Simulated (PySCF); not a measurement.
These are ωB97X-D3(BJ)/def2-TZVP // B3LYP-D3(BJ)/def2-TZVP in PySCF 2.14.0 values and carry that method's errors. Gas-phase values, no solvent. Excitations are Tamm–Dancoff values on a coarser integration grid. The basis has no diffuse functions, so Rydberg states are missing or too high.

Reference species (SMILES): `FC(F)(F)Cl` (neutral, multiplicity 1).

```
Item                                           Result
-------------------------------------------  --------
HOMO–LUMO gap                                14.96 eV
brightest of the four lowest singlets (TDA)  11.09 eV
```

Changed species: `FC(F)F` (X = H; the reference has X = chloro).

**Question.** What does the change do to the HOMO–LUMO gap and brightest of the four lowest singlets (TDA)?

**Answer.** the HOMO–LUMO gap increases by 2.91 eV, to 17.87 eV; the brightest of the four lowest singlets (TDA) rises by 1.19 eV, to 12.28 eV.
